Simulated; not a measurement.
`C=CNCF`, charge 0, multiplicity 1.

Question: Give a relaxed structure at PBE0-D4/def2-TZVP. (Best estimate.)

Answer: Computed: 
Z-matrix (Å, degrees):
```
C
F 1 1.399
N 1 1.398 2 113.4
H 1 1.093 2 106.4 3 -120.8
H 1 1.091 2 106.5 3 121.0
C 3 1.385 1 122.3 2 -72.4
H 3 1.005 1 116.7 2 82.0
C 6 1.331 3 126.9 1 -0.3
H 6 1.086 3 112.9 1 -177.8
H 8 1.081 6 119.5 3 -174.8
H 8 1.082 6 122.8 3 5.9
```
This is one stationary point; other conformers may exist.

Wall time of a run on this molecule (11 atoms): PBE0-D4/def2-TZVP relaxation, 19 s. It ran on 4 threads of Arm Neoverse V2. The host was shared, so the time is rough. The program was a development build.
